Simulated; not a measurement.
1T (CdI2-type) TiS₂ was calculated with LDA (PAW).

Rigid layers of the crystal as relaxed at this level are moved apart or together:

| run | k mesh | layer repeat (Å) | energy against free layers (meV/Å²) | gap on the mesh (eV) |
|---|---|---|---|---|
| 1 | 12×12×6 | 5.4 | -19.69 | 0.000 |
| 2 | 12×12×6 | 5.55 | -19.38 | 0.000 |
| 3 | 12×12×6 | 5.7 | -17.88 | 0.000 |
| 4 | 12×12×6 | 5.9 | -15.25 | 0.000 |
| 5 | 12×12×6 | 6.2 | -11.01 | 0.000 |
| 6 | 12×12×6 | 6.7 | -5.50 | 0.000 |
| 7 | 12×12×6 | 7.7 | -1.01 | 0.000 |
| 8 | 12×12×4 | 9.7 | 0.00 | 0.000 |

The zero of energy is the run at 9.7 Å, taken as free layers. The lowest energy of these points lies at a layer repeat of 5.40 Å, the shortest one run. The stress across the layers changes sign between 5.40 and 5.55 Å, so the minimum of the curve lies between these two.

Note: the cell comes from a level without a dispersion term, which matters for the spacing of layers, chains or molecules.
